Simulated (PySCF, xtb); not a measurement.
Bonds broken one at a time in the series NC-X. Isolated molecules, 0 K electronic values unless said otherwise. Strings in code marks are SMILES.

Quantity: homolytic bond dissociation enthalpy at 298 K (no spin–orbit term), in kcal/mol. Thermal and zero-point terms are GFN2-xTB rigid-rotor harmonic values (xtb).

A: C–C bond of `CC(C)C#N`, giving `C[CH]C#N` and `[CH3]`
B: C–C bond of `C=CC#N`, giving `[CH]=C` and `[C]#N`
C: C–S bond of `CSC#N`, giving `N#C[S]` and `[CH3]`
D: S–C bond of `CSC#N`, giving `C[S]` and `[C]#N`
E: C–C bond of `CC(=O)C#N`, giving `C[C]=O` and `[C]#N`
F: C–C bond of `CCC#N`, giving `[CH2]C#N` and `[CH3]`

Q: Order them by homolytic bond dissociation enthalpy at 298 K (no spin–orbit term) (lowest first) at the level B3LYP/3-21G // PBE-D3(BJ)/def2-TZVP (PySCF).

A: C (59.6 kcal/mol), A (77.6 kcal/mol), F (80.4 kcal/mol), D (91.2 kcal/mol), E (111.5 kcal/mol), B (135.9 kcal/mol)
